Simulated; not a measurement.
Rock-salt BaSe was calculated with LC-ωPBE (plane waves, PAW).

Run with plane-wave cutoff 460 eV, 8×8×8 k mesh, Fermi–Dirac smearing 0.01 eV, scalar-relativistic PAW data made under PBE.

Pressure at four volumes; x = ln(V/36.152 Å³). One pressure is withheld.

```
V (Å³/atom)        x  P (GPa)
-----------  -------  -------
34.344       -0.0513     2.33
36.152        0.0000    -0.01
37.056        0.0247    -0.96
37.960        0.0488        ?
```

Q: Pass a parabola P(x) through the three rows shown, estimate the bulk modulus and its pressure derivative near zero pressure, and predict the withheld pressure.

A: Slopes between the rows: (-0.01 − (2.33))/(0.0000 − (-0.0513)) = -45.61 and (-0.96 − (-0.01))/(0.0247 − (0.0000)) = -38.46 GPa. Their difference over the span 0.0760 is c = 7.15/0.0760 = 94.1 GPa, so P(x) = 2.33 + (-45.61)(x − (-0.0513)) + 94.1 (x − (-0.0513))(x − (0.0000)). At the middle row B = −dP/dx = −[-45.61 + 94.1 × 0.0513] = 40.8 GPa, and B′ = dB/dP = 2c/B = 4.6. At x = 0.0488 the parabola gives -1.78 GPa; the run gives -1.79 GPa. The Birch–Murnaghan fit to the energies at all volumes has B0 = 40.7 GPa and B′ = 4.5.

Spin–orbit coupling is not included.
